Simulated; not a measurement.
Atom: carbon atom, C (charge 0, triplet).

Wanted: electron affinity (to the quartet state of charge -1; a negative value means that the extra electron is unbound and the number depends on the basis; each state is the SCF solution reached for its spin), in eV. Valence correlation only, unless marked. Open shells are spin-unrestricted. Spin-orbit coupling is left out. No relativistic terms. Anions need diffuse functions: aug- sets have them; def2-D sets add few. Basis-set limits of correlation are two-point, X^-3; Hartree-Fock from the larger set. [CCSD(T)-MP2]/basis is that difference in the basis named.

| level | program | electron affinity (eV) | minus last row |
|---|---|---|---|
| HF/aug-cc-pVTZ | unnamed code | 0.45 | -0.80 |
| HF/def2-QZVPPD | unnamed code | 0.40 | -0.85 |
| wB97M-V/def2-TZVPD | unnamed code | 1.04 | -0.21 |
| wB97X/def2-TZVPD | unnamed code | 1.02 | -0.23 |
| MP2/aug-cc-pVDZ | unnamed code | 1.19 | -0.06 |
| MP2/def2-SVPD | unnamed code | 0.57 | -0.68 |
| MP2/def2-TZVPPD | unnamed code | 1.03 | -0.22 |
| RI-MP2/def2-TZVPPD | unnamed code | 1.03 | -0.22 |
| RI-MP2/CBS(def2-TZVPPD,def2-QZVPPD) | unnamed code | 1.23 | -0.02 |
| SCS-MP2/aug-cc-pVDZ | unnamed code | 0.92 | -0.33 |
| SCS-MP2/def2-SVPD | unnamed code | 0.38 | -0.87 |
| SCS-MP2/aug-cc-pVTZ | unnamed code | 0.98 | -0.27 |
| CCSD/aug-cc-pVDZ | unnamed code | 1.10 | -0.15 |
| CCSD/def2-SVPD | unnamed code | 0.46 | -0.79 |
| CCSD/def2-QZVPPD | unnamed code | 1.06 | -0.19 |
| CCSD/CBS(aug-cc-pVTZ,aug-cc-pVQZ) | unnamed code | 1.17 | -0.08 |
| CCSD/CBS(def2-TZVPPD,def2-QZVPPD) | unnamed code | 1.10 | -0.15 |
| CCSD(T)/def2-TZVPPD | unnamed code | 0.96 | -0.29 |
| CCSD(T)/aug-cc-pVQZ | unnamed code | 1.24 | -0.01 |
| RI-MP2/CBS(aug-cc-pVTZ,aug-cc-pVQZ)+[CCSD(T)-MP2]/aug-cc-pVQZ | unnamed code | 1.25 | 0.00 |
| CCSD(T)/CBS(aug-cc-pVTZ,aug-cc-pVQZ) | unnamed code | 1.25 | 0.00 |

The program is a code for electronic structure.
